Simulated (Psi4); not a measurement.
# C3H4 (propyne) at PBE/6-31G(d) (spherical functions, sweep point 7)

What is the vertical singlet–triplet gap of C3H4 (propyne) at PBE/6-31G* (spherical functions, sweep point 7)? 

Program for the calculation: Psi4 1.11.

4 further runs of the same task are left out: 4 set aside as unsound or not needed.

**1. The structure to begin with**

C3H4: 7 atoms, total charge 0, spin state singlet. SMILES: `C#CC`. Geometry: relaxed at PBE0-D4/def2-TZVP.

Bond lengths: C1–C2 1.200 Å, C2–C3 1.449 Å, C1–H4 1.064 Å, C3–H5 1.093 Å, C3–H6 1.093 Å, C3–H7 1.093 Å. Angles: C1–C2–C3 180.0°, C2–C1–H4 180.0°, C2–C3–H5 110.9°, C2–C3–H6 110.9°, C2–C3–H7 110.9°, H5–C3–H6 108.0°, H5–C3–H7 108.0°, H6–C3–H7 108.0°.

**2. A single-point energy at PBE/6-31G(d) (spherical functions, sweep point 7)**

The input, input.inp:

```
memory 1.6 GB

molecule m {
  0 1
  C     -2.54582014    -1.26530392    -1.49658750
  C     -0.74895515    -0.37225715    -0.44051406
  C      1.42131971     0.70636073     0.83559910
  H     -4.13899154    -2.05691019    -2.43343813
  H      2.38337928     2.07280279    -0.37671690
  H      0.84975315     1.67773665     2.56537880
  H      2.77935249    -0.76242890     1.34627869
  units au
  symmetry c1
}

set globals {
  basis                6-31G*
  reference            rks
  puream               true
  scf_type             pk
  dft_radial_points    150
  dft_spherical_points 974
}

result = energy('pbe')
print_variables()
```

Command:

```
psi4 -n 1 input.inp input.out
```

input.out:

```text
[...]
  Running in c1 symmetry.
[...]
  Nuclear repulsion =   58.945343807436508
[...]
  Multiplicity = 1
[...]
  Nalpha       = 11
  Nbeta        = 11
[...]
    Number of basis functions: 50
[...]
   @RKS iter   1:  -116.17614700236321   -2.00055e-01   1.44142e-02 ADIIS/DIIS
[...]
   @RKS iter   9:  -116.48130032312774   -3.07949e-09   9.76613e-08 DIIS
[...]
    Orbital Energies [Eh]
    ---------------------
    Doubly Occupied:
       1A     -9.904319     2A     -9.884903     3A     -9.870355
       4A     -0.701239     5A     -0.623427     6A     -0.467336
       7A     -0.397904     8A     -0.382287     9A     -0.382286
      10A     -0.222791    11A     -0.222790
[...]
  @RKS Final Energy:  -116.48130032312774
   => Energetics <=
    Nuclear Repulsion Energy =             58.9453438074365081
    One-Electron Energy =                -272.1678160642578632
    Two-Electron Energy =                 114.2976512425132967
    DFT Exchange-Correlation Energy =     -17.5564793088196751
    Empirical Dispersion Energy =           0.0000000000000000
    VV10 Nonlocal Energy =                  0.0000000000000000
    Total Energy =                       -116.4813003231277406
[...]
 Multipole Moments:
 ------------------------------------------------------------------------------------
     Multipole            Electronic (a.u.)      Nuclear  (a.u.)        Total (a.u.)
 ------------------------------------------------------------------------------------
 L = 1.  Multiply by 2.5417464519 to convert [e a0] to [Debye]
 Dipole X            :         -1.7227854            1.9502263            0.2274409
 Dipole Y            :         -0.8562718            0.9693508            0.1130790
 Dipole Z            :         -1.0129410            1.1466301            0.1336890
 Magnitude           :                                                    0.2870348
[...]
```

Wall time 23 s (1 thread of Intel Xeon at 2.70GHz, shared host); peak memory 0.95 GiB.

**3. The triplet at the same level**

The input, input.dat:

```
memory 1600 MB

molecule {
  0 3
  C     -2.54582014    -1.26530392    -1.49658750
  C     -0.74895515    -0.37225715    -0.44051406
  C      1.42131971     0.70636073     0.83559910
  H     -4.13899154    -2.05691019    -2.43343813
  H      2.38337928     2.07280279    -0.37671690
  H      0.84975315     1.67773665     2.56537880
  H      2.77935249    -0.76242890     1.34627869
  units bohr
  symmetry c1
}

set globals {
  basis                6-31G*
  reference            uks
  puream               true
  scf_type             pk
  dft_radial_points    150
  dft_spherical_points 974
  maxiter              100
}

E, wfn = energy("pbe", return_wfn=True)
```

Command:

```
psi4 input.dat output.dat -n 1
```

output.dat:

```text
[...]
  Running in c1 symmetry.
[...]
  Nuclear repulsion =   58.945343807436508
[...]
  Multiplicity = 3
[...]
  Nalpha       = 12
  Nbeta        = 10
[...]
    Number of basis functions: 50
[...]
   @UKS iter   1:  -115.96909797730038    6.99449e-03   1.38683e-02 DIIS/ADIIS
[...]
   @UKS iter  10:  -116.26646189609912   -4.92429e-09   5.23717e-07 DIIS
[...]
   @S^2 Observed:                2.005229483E+00
[...]
    Orbital Energies [Eh]
    ---------------------
    Alpha Occupied:
       1A     -9.902984     2A     -9.896897     3A     -9.893023
       4A     -0.727009     5A     -0.648666     6A     -0.479360
       7A     -0.404412     8A     -0.388492     9A     -0.381361
      10A     -0.283225    11A     -0.250474    12A     -0.017441
    Alpha Virtual:
      13A      0.015547    14A      0.085239    15A      0.102801
      16A      0.149405    17A      0.154861    18A      0.200152
      19A      0.361617    20A      0.413492    21A      0.456887
      22A      0.478398    23A      0.569418    24A      0.584239
      25A      0.655170    26A      0.673654    27A      0.728608
[...]
  @UKS Final Energy:  -116.26646189609912
   => Energetics <=
    Nuclear Repulsion Energy =             58.9453438074365081
    One-Electron Energy =                -271.7361940932380548
    Two-Electron Energy =                 114.1236666711222085
    DFT Exchange-Correlation Energy =     -17.5992782814197746
    Empirical Dispersion Energy =           0.0000000000000000
    VV10 Nonlocal Energy =                  0.0000000000000000
    Total Energy =                       -116.2664618960991163
[...]
 Multipole Moments:
 ------------------------------------------------------------------------------------
     Multipole            Electronic (a.u.)      Nuclear  (a.u.)        Total (a.u.)
 ------------------------------------------------------------------------------------
 L = 1.  Multiply by 2.5417464519 to convert [e a0] to [Debye]
 Dipole X            :         -1.8264319            1.9502263            0.1237945
 Dipole Y            :         -0.9211271            0.9693508            0.0482237
 Dipole Z            :         -1.1172710            1.1466301            0.0293591
 Magnitude           :                                                    0.1360609
[...]
```

Run time: 36 s. Hardware: 1 thread of Intel Xeon at 2.70GHz, shared host; peak memory 0.95 GiB.

**4. Summary of results**

At PBE/6-31G* (spherical functions, sweep point 7):

| quantity | value |
| --- | --- |
| singlet: total energy | -116.48130 Eh |
| singlet: dipole moment | 0.73 D |
| singlet: HOMO energy | -6.06 eV |
| singlet: LUMO energy | 0.89 eV |
| singlet: HOMO–LUMO gap | 6.95 eV |
| triplet: total energy | -116.26646 Eh |
| triplet: dipole moment | 0.35 D |
| triplet: HOMO energy (highest over α and β) | -0.47 eV |
| triplet: ⟨S²⟩ | 2.005 |
| vertical energy of the triplet above the singlet | 5.846 eV |

At this shape the triplet lies 5.85 eV (135 kcal/mol) above the singlet.
